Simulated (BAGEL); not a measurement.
**CH2F2 (SMILES FCF): a chain of runs**

Wanted: a series of 15 runs (B3LYP/6-31G*, RI-MP2/6-31G*) of CH2F2. 

The results are computed with BAGEL 1.2.2.

1 further run of the same task is left out (set aside as unsound or not needed).

## Step 1: Starting point

CH2F2: 5 atoms, total charge 0, spin state singlet. SMILES: `FCF`. One bond was lengthened or shortened from a relaxed shape.

Bond lengths: F1–C2 1.351 Å, C2–F3 1.351 Å, C2–H4 0.929 Å, C2–H5 1.094 Å. Angles: F1–C2–F3 108.6°, F1–C2–H4 108.8°, F1–C2–H5 108.8°, F3–C2–H4 108.8°, F3–C2–H5 108.8°, H4–C2–H5 113.0°.

## Step 2: A single-point energy at B3LYP/6-31G(d) (density fitting with svp-jkfit, spherical functions) (run 1)

Contents of input.json:

```json
{ "bagel": [

{
  "title": "molecule",
  "basis": "6-31gs.json",
  "df_basis": "svp-jkfit",
  "angstrom": true,
  "geometry": [
    { "atom": "F", "xyz": [   -1.096221,    0.053795,    0.611717 ] },
    { "atom": "C", "xyz": [   -0.012821,   -0.154305,   -0.168883 ] },
    { "atom": "F", "xyz": [    1.067579,   -0.316605,    0.626617 ] },
    { "atom": "H", "xyz": [   -0.142700,   -0.932900,   -0.659500 ] },
    { "atom": "H", "xyz": [    0.142379,    0.726795,   -0.797683 ] }
  ]
},
{ "title": "ks", "xc_func": "b3lyp" },
{ "title": "print", "file": "orbitals.molden", "orbitals": true }

]}
```

The basis set 6-31G* is read from a file made from the Basis Set Exchange's data (not shown).

Run with:

```
$ BAGEL_NUM_THREADS=1 BAGEL input.json > input.out
```

Log:

```text
* using 1 threads per process

  ===============================================================
  ===============================================================

  *** Geometry ***

  { "atom" : "F", "xyz" : [     -2.071557,      0.101658,      1.155978 ] },
  { "atom" : "C", "xyz" : [     -0.024228,     -0.291594,     -0.319143 ] },
  { "atom" : "F", "xyz" : [      2.017432,     -0.598297,      1.184135 ] },
  { "atom" : "H", "xyz" : [     -0.269664,     -1.762926,     -1.246274 ] },
  { "atom" : "H", "xyz" : [      0.269057,      1.373443,     -1.507402 ] },

  Number of auxiliary basis functions:      265

  Since a DF basis is specified, we compute 2- and 3-index integrals:
    o Being stored without compression. Storage requirement is 0.004 GB

  Number of basis functions:       46
  Number of electrons      :       26

    * METHOD: MOLECULE                             0.05

  *** Kohn-Sham DFT ***

    * Removing 7743 points whose weight is below 1.00e-10
    * Grid points: 66787

  === Nuclear Repulsion ===
    78.3174593467

       - DIIS with orbital gradients will be used.

  === KS iteration (b3lyp / 6-31gs.json) ===
      0       -220.63076602          0.18164399           0.10
      1       -207.37583269          0.27197635           0.08
      2       -221.20097290          0.20408855           0.07
      3       -238.50248929          0.05208100           0.07
      4       -238.84367529          0.02677941           0.07
      5       -238.94387605          0.00454072           0.07
      6       -238.94592637          0.00201591           0.07
      7       -238.94642228          0.00044997           0.07
      8       -238.94644523          0.00008915           0.07
      9       -238.94644656          0.00001227           0.08
     10       -238.94644654          0.00001598           0.07
     11       -238.94644658          0.00000041           0.07
     12       -238.94644658          0.00000009           0.07
     13       -238.94644658          0.00000006           0.08
     14       -238.94644658          0.00000004           0.07
     15       -238.94644658          0.00000001           0.06
    * SCF iteration converged.

    * Permanent dipole moment:
           (    0.004248,     0.052553,     0.692402) a.u.

    * METHOD: KS                                   1.31

    * METHOD: PRINT                                0.00

  ===============================================================
```

Run time: 1.6 s. Hardware: 1 thread of Arm Neoverse V2, shared host; peak memory 0.17 GiB.

## Step 3: Bond 4-2 at 1.093 A: a single-point energy at RI-MP2/6-31G(d) (density fitting with svp-jkfit, spherical functions) (run 2)

Contents of mp2.json:

```json
{ "bagel": [

{
  "title": "molecule",
  "basis": "6-31gs.json",
  "df_basis": "svp-jkfit",
  "angstrom": true,
  "geometry": [
    { "atom": "F", "xyz": [   -1.073303,    0.191185,    0.698290 ] },
    { "atom": "C", "xyz": [    0.010097,   -0.016915,   -0.082310 ] },
    { "atom": "F", "xyz": [    1.090497,   -0.179215,    0.713190 ] },
    { "atom": "H", "xyz": [   -0.142700,   -0.932900,   -0.659500 ] },
    { "atom": "H", "xyz": [    0.165297,    0.864185,   -0.711110 ] }
  ]
},
{
  "title": "hf"
},
{
  "title": "mp2",
  "ncore": 3
}

]}
```

The basis set 6-31G* is read from a file made from the Basis Set Exchange's data (not shown).

Run with:

```
$ BAGEL_NUM_THREADS=1 BAGEL mp2.json > mp2.out
```

Log:

```text
* using 1 threads per process

  ===============================================================
  ===============================================================

  *** Geometry ***

  { "atom" : "F", "xyz" : [     -2.028249,      0.361287,      1.319577 ] },
  { "atom" : "C", "xyz" : [      0.019081,     -0.031965,     -0.155543 ] },
  { "atom" : "F", "xyz" : [      2.060741,     -0.338667,      1.347734 ] },
  { "atom" : "H", "xyz" : [     -0.269664,     -1.762926,     -1.246274 ] },
  { "atom" : "H", "xyz" : [      0.312366,      1.633073,     -1.343803 ] },

  Number of auxiliary basis functions:      265

  Since a DF basis is specified, we compute 2- and 3-index integrals:
    o Being stored without compression. Storage requirement is 0.004 GB

  Number of basis functions:       46
  Number of electrons      :       26

    * METHOD: MOLECULE                             0.05

  *** RHF ***

  === Nuclear Repulsion ===
    77.4682953267

      * DIIS with orbital gradients will be used.

  === RHF iteration (6-31gs.json) ===
      0       -237.74519651          0.03110414           0.01
      1       -237.84404090          0.01916241           0.01
      2       -237.89228197          0.00176275           0.01
      3       -237.89301156          0.00027733           0.01
      4       -237.89303659          0.00009014           0.03
      5       -237.89303928          0.00002324           0.01
      6       -237.89303948          0.00000379           0.01
      7       -237.89303948          0.00000063           0.01
      8       -237.89303948          0.00000031           0.01
      9       -237.89303948          0.00000005           0.01
     10       -237.89303948          0.00000001           0.01
    * SCF iteration converged.

    * Permanent dipole moment:
           (   -0.001552,     0.024096,     0.827861) a.u.

    * METHOD: HF                                   0.15

  *** RHF ***

  === Nuclear Repulsion ===
    77.4682953267

      * DIIS with orbital gradients will be used.

  === RHF iteration (6-31gs.json) ===
      0       -237.89303948          0.00000000           0.01
    * SCF iteration converged.

    * Permanent dipole moment:
           (   -0.001552,     0.024096,     0.827860) a.u.

  === DF-MP2 calculation ===

    * freezing 3 orbitals
    * 3-index integral transformation done
    * assembly done

      MP2 correlation energy:   -0.4643707655      0.01

      MP2 total energy:       -238.3574102484

    * METHOD: MP2                                  0.02

  ===============================================================
```

Wall time 0.46 s (1 thread of Arm Neoverse V2, shared host); peak memory 0.14 GiB.

Runs 3 to 5 aren't shown in full; the table further down has their settings and results.

## Step 4: Bond 4-2 at 1.476 A: a single-point energy at RI-MP2/6-31G(d) (density fitting with svp-jkfit, spherical functions) (run 6)

Contents of input.json:

```json
{ "bagel" : [

{
  "title" : "molecule",
  "basis" : "6-31gs.json",
  "df_basis" : "svp-jkfit",
  "angstrom" : true,
  "geometry" : [
    { "atom" : "F", "xyz" : [   -1.019822,    0.511788,    0.900312 ] },
    { "atom" : "C", "xyz" : [    0.063578,    0.303688,    0.119712 ] },
    { "atom" : "F", "xyz" : [    1.143978,    0.141388,    0.915212 ] },
    { "atom" : "H", "xyz" : [   -0.142700,   -0.932900,   -0.659500 ] },
    { "atom" : "H", "xyz" : [    0.218778,    1.184788,   -0.509088 ] }
  ]
},
{ "title" : "hf" },
{ "title" : "mp2", "ncore" : 3 }

]}
```

The basis set 6-31G* is read from a file made from the Basis Set Exchange's data (not shown).

Run with:

```
$ BAGEL_NUM_THREADS=1 BAGEL input.json > input.out
```

Log:

```text
* using 1 threads per process

  ===============================================================
  ===============================================================

  *** Geometry ***

  { "atom" : "F", "xyz" : [     -1.927184,      0.967139,      1.701343 ] },
  { "atom" : "C", "xyz" : [      0.120145,      0.573887,      0.226223 ] },
  { "atom" : "F", "xyz" : [      2.161805,      0.267185,      1.729500 ] },
  { "atom" : "H", "xyz" : [     -0.269664,     -1.762926,     -1.246274 ] },
  { "atom" : "H", "xyz" : [      0.413431,      2.238925,     -0.962037 ] },

  Number of auxiliary basis functions:      265

  Since a DF basis is specified, we compute 2- and 3-index integrals:
    o Being stored without compression. Storage requirement is 0.004 GB

  Number of basis functions:       46
  Number of electrons      :       26

    * METHOD: MOLECULE                             0.05

  *** RHF ***

  === Nuclear Repulsion ===
    76.0339840199

      * DIIS with orbital gradients will be used.

  === RHF iteration (6-31gs.json) ===
      0       -237.67777755          0.03212563           0.01
      1       -237.77971762          0.02051402           0.01
      2       -237.83462478          0.00193708           0.01
      3       -237.83563360          0.00038489           0.01
      4       -237.83567915          0.00013537           0.01
      5       -237.83568547          0.00002961           0.01
      6       -237.83568580          0.00000504           0.01
      7       -237.83568580          0.00000089           0.01
      8       -237.83568580          0.00000043           0.01
      9       -237.83568580          0.00000009           0.01
     10       -237.83568580          0.00000001           0.01
     11       -237.83568580          0.00000000           0.01
    * SCF iteration converged.

    * Permanent dipole moment:
           (   -0.026267,    -0.124677,     0.718466) a.u.

    * METHOD: HF                                   0.14

  *** RHF ***

  === Nuclear Repulsion ===
    76.0339840199

      * DIIS with orbital gradients will be used.

  === RHF iteration (6-31gs.json) ===
      0       -237.83568580          0.00000000           0.01
    * SCF iteration converged.

    * Permanent dipole moment:
           (   -0.026267,    -0.124677,     0.718466) a.u.

  === DF-MP2 calculation ===

    * freezing 3 orbitals
    * 3-index integral transformation done
    * assembly done

      MP2 correlation energy:   -0.4735404677      0.01

      MP2 total energy:       -238.3092262723

    * METHOD: MP2                                  0.02

  ===============================================================
```

Run time: 0.44 s. Hardware: 1 thread of Arm Neoverse V2, shared host; peak memory 0.14 GiB.

Runs 7 to 14 aren't shown in full; the table further down has their settings and results.

## Step 5: Bond 4-2 at 3.062 A: the energy at B3LYP/6-31G(d) (density fitting with svp-jkfit, spherical functions) (run 15)

Contents of job.json:

```json
{ "bagel" : [

{
  "title" : "molecule",
  "basis" : "6-31gs.json",
  "df_basis" : "svp-jkfit",
  "angstrom" : true,
  "geometry" : [
    { "atom" : "F", "xyz" : [      -0.798256,       1.840024,       1.737275 ] },
    { "atom" : "C", "xyz" : [       0.285144,       1.631924,       0.956675 ] },
    { "atom" : "F", "xyz" : [       1.365544,       1.469624,       1.752175 ] },
    { "atom" : "H", "xyz" : [      -0.142700,      -0.932900,      -0.659500 ] },
    { "atom" : "H", "xyz" : [       0.440344,       2.513024,       0.327875 ] }
  ]
},

{ "title" : "ks", "xc_func" : "b3lyp" },

{ "title" : "print", "file" : "orbitals.molden", "orbitals" : true }

]}
```

The basis set 6-31G* is read from a file made from the Basis Set Exchange's data (not shown).

Run with:

```
$ BAGEL_NUM_THREADS=1 BAGEL job.json > job.out
```

Log:

```text
* using 1 threads per process

  ===============================================================
  ===============================================================

  *** Geometry ***

  { "atom" : "F", "xyz" : [     -1.508485,      3.477141,      3.282974 ] },
  { "atom" : "C", "xyz" : [      0.538844,      3.083889,      1.807854 ] },
  { "atom" : "F", "xyz" : [      2.580504,      2.777187,      3.311131 ] },
  { "atom" : "H", "xyz" : [     -0.269664,     -1.762926,     -1.246274 ] },
  { "atom" : "H", "xyz" : [      0.832130,      4.748927,      0.619594 ] },

  Number of auxiliary basis functions:      265

  Since a DF basis is specified, we compute 2- and 3-index integrals:
    o Being stored without compression. Storage requirement is 0.004 GB

  Number of basis functions:       46
  Number of electrons      :       26

    * METHOD: MOLECULE                             0.05

  *** Kohn-Sham DFT ***

    * Removing 6045 points whose weight is below 1.00e-10
    * Grid points: 68485

  === Nuclear Repulsion ===
    73.2366779096

       - DIIS with orbital gradients will be used.

  === KS iteration (b3lyp / 6-31gs.json) ===
      0       -220.84221455          0.17821574           0.10
      1       -206.60489123          0.24709065           0.08
      2       -222.96581175          0.19112782           0.07
      3       -237.81472643          0.05404048           0.07
      4       -238.04566562          0.05499767           0.07
      5       -238.61073761          0.01661477           0.09
      6       -238.53089633          0.01927279           0.07
      7       -238.66886738          0.01565361           0.07
      8       -238.51063155          0.02163982           0.07
      9       -238.50928566          0.02174257           0.07
     10       -238.55309933          0.02145884           0.07
     11       -238.72776555          0.01007950           0.07
     12       -238.75666284          0.00112641           0.07
     13       -238.75667320          0.00108578           0.08
     14       -238.75701532          0.00002394           0.07
     15       -238.75701490          0.00004273           0.07
     16       -238.75701538          0.00000919           0.07
     17       -238.75701540          0.00000192           0.07
     18       -238.75701541          0.00000014           0.07
     19       -238.75701541          0.00000004           0.07
     20       -238.75701541          0.00000002           0.07
     21       -238.75701541          0.00000000           0.07
    * SCF iteration converged.

    * Permanent dipole moment:
           (   -0.138403,    -0.807436,     0.031317) a.u.

    * METHOD: KS                                   1.74

    * METHOD: PRINT                                0.00

  ===============================================================
```

It took 2 s on 1 thread of Arm Neoverse V2, shared host; peak memory 0.17 GiB.

## Step 6: The series

```csv
run,level,frozen core orbitals,partner,energy (Eh),dipole moment (D),HOMO energy (eV),LUMO energy (eV),wall time
1,"B3LYP/6-31G* (density fitting with svp-jkfit, spherical functions)",–,bond 4-2 at 0.929 A,-238.946447,1.77,-9.28,3.25,1.6 s
2,"RI-MP2/6-31G* (density fitting with svp-jkfit, spherical functions)",3,bond 4-2 at 1.093 A,-238.357410,–,–,–,0.46 s
3,"B3LYP/6-31G* (density fitting with svp-jkfit, spherical functions)",–,bond 4-2 at 1.093 A,-238.970248,1.69,-9.15,2.94,1.6 s
4,"RI-MP2/6-31G* (density fitting with svp-jkfit, spherical functions)",3,bond 4-2 at 1.257 A,-238.344525,–,–,–,0.44 s
5,"B3LYP/6-31G* (density fitting with svp-jkfit, spherical functions)",–,bond 4-2 at 1.257 A,-238.958736,1.58,-8.99,2.11,1.6 s
6,"RI-MP2/6-31G* (density fitting with svp-jkfit, spherical functions)",3,bond 4-2 at 1.476 A,-238.309226,–,–,–,0.44 s
7,"B3LYP/6-31G* (density fitting with svp-jkfit, spherical functions)",–,bond 4-2 at 1.476 A,-238.925908,1.42,-8.68,0.56,1.6 s
8,"RI-MP2/6-31G* (density fitting with svp-jkfit, spherical functions)",3,bond 4-2 at 1.749 A,-238.262652,–,–,–,0.46 s
9,"B3LYP/6-31G* (density fitting with svp-jkfit, spherical functions)",–,bond 4-2 at 1.749 A,-238.882160,1.31,-8.18,-1.13,1.7 s
10,"RI-MP2/6-31G* (density fitting with svp-jkfit, spherical functions)",3,bond 4-2 at 2.077 A,-238.216036,–,–,–,0.46 s
11,"B3LYP/6-31G* (density fitting with svp-jkfit, spherical functions)",–,bond 4-2 at 2.077 A,-238.837458,1.41,-7.55,-2.53,1.6 s
12,"RI-MP2/6-31G* (density fitting with svp-jkfit, spherical functions)",3,bond 4-2 at 2.515 A,-238.172795,–,–,–,0.46 s
13,"B3LYP/6-31G* (density fitting with svp-jkfit, spherical functions)",–,bond 4-2 at 2.515 A,-238.793037,1.72,-6.90,-3.65,1.8 s
14,"RI-MP2/6-31G* (density fitting with svp-jkfit, spherical functions)",3,bond 4-2 at 3.062 A,-238.147206,–,–,–,0.44 s
15,"B3LYP/6-31G* (density fitting with svp-jkfit, spherical functions)",–,bond 4-2 at 3.062 A,-238.757015,2.08,-6.39,-4.40,2 s
```

## Step 7: Results

| quantity | value |
| --- | --- |
| bond 4-2 at 3.062 A, run 15: total energy | -238.75702 Eh |
| bond 4-2 at 3.062 A, run 15: dipole moment | 2.08 D |
| bond 4-2 at 3.062 A, run 15: HOMO energy | -6.39 eV |
| bond 4-2 at 3.062 A, run 15: LUMO energy | -4.40 eV |
| bond 4-2 at 3.062 A, run 15: HOMO–LUMO gap | 1.99 eV |

**Reading.** In runs 10, 11, 12, 13, 14, 15 a closed-shell determinant meets a far-stretched bond, which it describes badly. All runs together took 17 s, the longest 2 s.
